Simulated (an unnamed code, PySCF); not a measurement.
Species: C4H7Cl2, charge 0, multiplicity 2. It need not be the lowest isomer of its formula. SMILES: [CH2][C@H](Cl)CCCl
Coordinates optimised at B3LYP-D3(BJ)/def2-TZVP (unnamed code):
```xyz
13

C     -2.3795     0.6204     0.4787
C     -1.0468     0.2233     0.0467
C      0.0352     0.3705     1.1016
C      1.4299    -0.0173     0.6559
Cl     2.0258     1.0482    -0.6803
Cl    -1.1480    -1.6046    -0.4497
H     -3.1419     0.8525    -0.2503
H     -2.6736     0.5026     1.5130
H     -0.7544     0.6898    -0.8897
H     -0.2274    -0.2409     1.9700
H      0.0376     1.4144     1.4271
H      1.4624    -1.0333     0.2741
H      2.1423     0.0921     1.4688
```
Charge 0, spin multiplicity 2.


Property: enthalpy of formation at 298 K (from the atomisation energy, B3LYP-D3(BJ)/def2-TZVP harmonic zero-point and thermal terms from PySCF, and the atoms' enthalpies of formation in the G2/97 table; no spin-orbit terms, and no core term in the frozen-core levels), in kJ/mol. Valence correlation only, unless marked. UHF or UKS for open shells. No spin-orbit coupling. No relativistic terms. The coupled-cluster limit lacks core correlation, which all-electron functionals hold. Basis-set limits of correlation are two-point, X^-3; Hartree-Fock from the larger set.

| level | program | enthalpy of formation at 298 K (kJ/mol) | minus last row |
|---|---|---|---|
| HF/6-31G | unnamed code | 1458.8 | 1443.2 |
| revPBE-D3(BJ)/def2-TZVPD | unnamed code + dftd3 | 4.9 | -10.7 |
| revPBE-D4/def2-TZVPD | unnamed code + dftd4 | -11.0 | -26.6 |
| r2SCAN/def2-TZVPD | unnamed code | -20.9 | -36.5 |
| r2SCAN-D3(BJ)/def2-TZVPD | unnamed code + dftd3 | -30.7 | -46.3 |
| B3LYP/def2-TZVPD | unnamed code | 66.8 | 51.2 |
| PBE0/STO-3G | unnamed code | -895.8 | -911.4 |
| PBE0/def2-TZVP | unnamed code | -22.5 | -38.1 |
| PBE0/def2-TZVPD | unnamed code | -24.4 | -40.0 |
| r2SCAN0/def2-TZVPD | unnamed code | 37.4 | 21.8 |
| LC-wPBE/def2-TZVPD | unnamed code | 19.1 | 3.5 |
| wB97M-V/def2-TZVPD | unnamed code | -2.3 | -17.9 |
| B2GP-PLYP-D4/def2-TZVPD | unnamed code + dftd4 | 71.2 | 55.6 |
| PBE-QIDH/def2-TZVPD | unnamed code | 13.4 | -2.2 |
| RPA@PBE/cc-pV(T+d)Z | unnamed code | 372.2 | 356.6 |
| RPA@PBE/cc-pV(Q+d)Z | unnamed code | 312.5 | 296.9 |
| SCS-MP2/cc-pV(D+d)Z | unnamed code | 347.8 | 332.2 |
| CCSD/cc-pV(Q+d)Z | unnamed code | 143.6 | 128.0 |
| CCSD(T)/6-31G | unnamed code | 711.8 | 696.2 |
| CCSD(T) with core electrons (1s frozen past Ne)/cc-pwCVTZ | unnamed code | 113.0 | 97.4 |
| CCSD(T)/CBS(cc-pV(T+d)Z,cc-pV(Q+d)Z) | unnamed code | 15.6 | 0.0 |
